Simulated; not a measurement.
Input file:

```yaml
crystal:
  periodic: [false, false, false]
  atoms:
    - {symbol: C, position_ang: [0.000000, 0.000000, 0.153740]}
    - {symbol: Na, position_ang: [0.000000, 0.000000, -2.036480]}
    - {symbol: H, position_ang: [0.000000, 0.000000, 1.882740]}
basis:
  gaussian: {orbitals: cc-pVDZ}
magnetization: {spin_polarized: true, initial_magnetization: 2}
correlation: {method: ccsdt_q, electrons: outside_noble_gas}
```

```sh
$ dft run in.yaml --threads 1 --pin off --events-out ev --progress --plain --max-ram 2393MiB
```

Output:

```
667 factors; integrals over basis functions are off by at most 2.2e-7 eV
mean field evaluation 1: about -5444.4177 eV, gradient 8.9e0 eV
mean field evaluation 2: about -5444.4300 eV, gradient 8.9e0 eV
mean field evaluation 4: about -5445.0932 eV, gradient 1.4e0 eV
mean field evaluation 8: about -5445.3452 eV, gradient 3.5e-1 eV
mean field evaluation 16: about -5445.3527 eV, gradient 1.3e-6 eV
mean field evaluation 32: about -5445.3274 eV, gradient 1.2e0 eV
mean field evaluation 64: about -5441.8947 eV, gradient 7.8e-2 eV
mean field evaluation 96: about -5441.4474 eV, gradient 2.2e0 eV
mean field evaluation 128: about -5441.7861 eV, gradient 3.3e0 eV
mean field evaluation 160: about -5442.0369 eV, gradient 1.1e-1 eV
mean field -5445.35269257 eV, -200.1130204594 hartree, gradient 1.3e-6 eV, S^2 2.367408; 3 other end points of the search recorded, 0 dependent functions left out
determinant -5445.35269257 eV, -200.1130204594 hartree, with singles and doubles -5448.61351562 eV, -200.2328534961 hartree
determinant -5443.14167792 eV, -200.0317671695 hartree, with singles and doubles -5446.33298349 eV, -200.1490454861 hartree
determinant -5441.89709243 eV, -199.9860294964 hartree, with singles and doubles -5445.17836081 eV, -200.1066138852 hartree
6 core orbitals not correlated: weight in the atoms' cores, before any rotation towards them, 1.000 or more for the frozen orbitals, at most 0.000 for the correlated occupied ones
reference -5445.35269257 eV, -200.1130204594 hartree; 4, 2 occupied and 27, 29 virtual orbitals, 667 factors
second order -2.42485236 eV of doubles, -0.00000000 eV of singles
...
cycle  19  -3.45670782 eV  change   -3.1e-5 eV  update   2.4e-5
cycle  20  -3.45672718 eV  change   -1.9e-5 eV  update   1.0e-5
cycle  21  -3.45673497 eV  change   -7.8e-6 eV  update   8.8e-6
cycle  22  -3.45673795 eV  change   -3.0e-6 eV  update   3.8e-6
cycle  23  -3.45674006 eV  change   -2.1e-6 eV  update   2.3e-6
cycle  24  -3.45674134 eV  change   -1.3e-6 eV  update   1.6e-6
cycle  25  -3.45674288 eV  change   -1.5e-6 eV  update   1.2e-6
cycle  26  -3.45674427 eV  change   -1.4e-6 eV  update   1.3e-6
cycle  27  -3.45674501 eV  change   -7.4e-7 eV  update   8.9e-7
cycle  28  -3.45674550 eV  change   -5.0e-7 eV  update   4.9e-7
perturbative correction -0.00648190 eV, -0.0002382056 hartree
Total energy: -5448.81591998 eV, -200.2402917192 hartree
```

The determinant's ⟨S²⟩ is 2.37 against 2.00 for a pure state. The T1 diagnostic is 0.077.

For the same geometry and basis full CI lies 0.3 meV higher.

Ran on 1 thread of Arm Neoverse V2, shared host: 4.7 s wall, 0.13 GiB peak host memory.
